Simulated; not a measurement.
A nudged elastic band was laid between two geometries of C₂HNO₂ (6 atoms, charge 0, multiplicity 1).

Method: RKS PBE0-D4/def2-SVP.

* movable images: 7
* climbing image: yes
* spring: 5.0 eV/Å²
* optimiser: quadratic models (default)
* start path: through a guess of the saddle point
* force threshold: 0.05 eV/Å
* iteration limit: 60
* end points: relaxed

First end point:

```xyz
6
Properties=species:S:1:pos:R:3
N 1.553 -1.777 0.447
C 0.733 -0.965 0.544
O -0.193 -0.075 0.729
C -0.575 0.718 -0.350
O -0.112 0.635 -1.430
H -1.364 1.400 0.014
```

Last end point:

```xyz
6
Properties=species:S:1:pos:R:3
N 1.490 -1.843 0.798
C 0.660 -1.060 1.012
O -0.260 -0.206 1.287
C -0.648 1.140 -1.300
O -0.721 1.596 -2.324
H -0.477 0.310 0.480
```

(1) What changes between the two ends?

(2) Give the energies along the band, and the barrier.

(3) What is the geometry of the highest image?

(4) What are the harmonic wavenumbers there?

The band took 18 iterations and about 2.5 core-minutes.

Answers

(1) Bonds broken: O3–C4, C4–H6. Bonds formed: O3–H6. C2HNO2 becomes CHNO + CO.

(2) It converged. The highest image is number 4 of 0 to 8, 2.19 eV above the first end and 1.87 eV above the last; the last end lies 0.32 eV above the first. A vibrational analysis at the climbing image gives one clearly imaginary mode, 1211i cm⁻¹: a first-order saddle point. The orbitals stay closed-shell, which can raise the energy where a bond breaks towards radicals; this wasn't checked here.

| image | path coordinate (Å) | energy (eV) | O3–C4 (Å) | C4–H6 (Å) | O3–H6 (Å) |
| --- | --- | --- | --- | --- | --- |
| 0 | 0.00 | 0.00 | 1.39 | 1.10 | 2.01 |
| 1 | 0.42 | 0.09 | 1.40 | 1.10 | 2.00 |
| 2 | 0.84 | 0.30 | 1.42 | 1.10 | 1.98 |
| 3 | 1.26 | 1.33 | 1.69 | 1.08 | 1.79 |
| 4 | 1.68 | 2.19 | 2.05 | 1.13 | 1.54 |
| 5 | 2.19 | 1.06 | 2.30 | 1.48 | 1.08 |
| 6 | 2.70 | 0.46 | 2.70 | 1.84 | 0.99 |
| 7 | 3.21 | 0.34 | 2.88 | 1.96 | 0.98 |
| 8 | 3.72 | 0.32 | 2.94 | 1.97 | 0.98 |

(3) 
```xyz
6
Properties=species:S:1:pos:R:3:forces:R:3
N 1.291 -1.959 0.670 0.00 -0.01 0.00
C 0.754 -0.925 0.775 0.00 0.01 -0.01
O 0.174 0.191 0.868 0.00 0.00 0.00
C -0.760 0.939 -0.792 0.00 0.00 0.00
O -0.262 1.040 -1.798 0.00 0.00 -0.01
H -1.155 0.650 0.230 0.00 0.00 0.01
```

(4) 1211i, 65, 143, 305, 548, 579, 619, 927, 1204, 2124, 2363, 2876 cm⁻¹.

The run took 2.5 min on 1 CPU thread of a shared host.
